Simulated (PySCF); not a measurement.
Work out the structure from these simulated measurements.

Elements present: C, F, H and N. Monoisotopic mass: 58.0099 u (electron mass counted); charge -1.

| Quantity | Value |
| --- | --- |
| Rotational structure | rotational constants A, B, C: 45.838, 4.750, 4.341 GHz [PBE0-D3(BJ)/def2-SVP] |
| XPS | C1s 285.7, C1s 285.8, N1s 398.2, F1s 686.4 eV [ΔSCF SCAN, pcX-2 on the ionised atom, pcseg-1 elsewhere, spin-free X2C] |
| NMR, other nuclei | isotropic shieldings of nuclei other than C and H, by class: -93 (1 N), 530 (1 F) ppm [GIAO PBE0/pcSseg-1] |
| 1H NMR | chemical shifts (computed TMS as zero) by class: 6.11 (1 H) ppm [GIAO PBE0/pcSseg-1] |
| 13C NMR | chemical shifts (computed TMS as zero) by class: 147.4 (1 C), 112.7 (1 C) ppm [GIAO PBE0/pcSseg-1] |
| Couplings | largest of the computed one-bond spin–spin couplings (means over like bonds): 19F–13C -271.6, 13C–1H +161.3, 13C–13C +70.4, 15N–13C -15.7 Hz [B3LYP/pcJ-1] |

Electronic properties: PySCF, gas phase, density fitting. Levels stand in brackets. Geometry: PBE0-D3(BJ)/def2-SVP; no solvent, vibrations or thermal averaging. The HOMO energy is positive, so at this level the finite basis confines the outermost electrons. No diffuse functions stand in pcJ-1 and pcSseg-1, which bears on an anion's orbital energies. NMR classes are plain means over equivalent atoms (diastereotopic ones count apart unless rotation or inversion swaps them), as if these changed places fast.

Question: Which formula fits the mass and the elements?

Answer: C2HFN (calculated 58.0099). No other formula that holds each of these elements comes within 0.0003 u with a fitting electron parity and a possible valence count.

Question: What is the compound? Reason from the data.

Answer: Numbering: `[N:1]#[C:2][CH-:3][F:4]`. 2 carbons fall into 2 classes; from least to most shielded: carbon bonded to C and N [C2] (147.4 ppm), carbon bonded to C, F and H [C3] (112.7 ppm). The one hydrogen (6.11 ppm): hydrogen on carbon. The other shieldings belong to: -93 ppm, nitrogen bonded to C [N1]; 530 ppm, fluorine bonded to C [F4]. The couplings run between: -271.6 Hz, fluorine bonded to C [F4] and carbon bonded to C, F and H [C3]; +161.3 Hz, carbon bonded to C, F and H [C3] and its hydrogen; +70.4 Hz, carbon bonded to C and N [C2] and carbon bonded to C, F and H [C3]; -15.7 Hz, nitrogen bonded to C [N1] and carbon bonded to C and N [C2]. The core levels belong to: C1s 285.7 eV, carbon bonded to C and N [C2]; C1s 285.8 eV, carbon bonded to C, F and H [C3]; N1s 398.2 eV, nitrogen bonded to C [N1]; F1s 686.4 eV, fluorine bonded to C [F4]. By its constants the optimised geometry is an asymmetric top. Structure: `C(#N)[CH-]F`. The assignments are read from this structure; whether some other isomer fits the data as well wasn't checked.

Run times: 4 timed runs behind this (inputs of 5 atoms) took 3 to 10 s of wall time each, on one thread (processor not recorded). Among them: PBE0/pcSseg-1 NMR shielding, 3 s; B3LYP/pcJ-1 indirect spin-spin coupling, 5.7 s; PBE0-D3(BJ)/def2-SVP geometry optimisation, 6 s. This isn't a like-for-like benchmark.
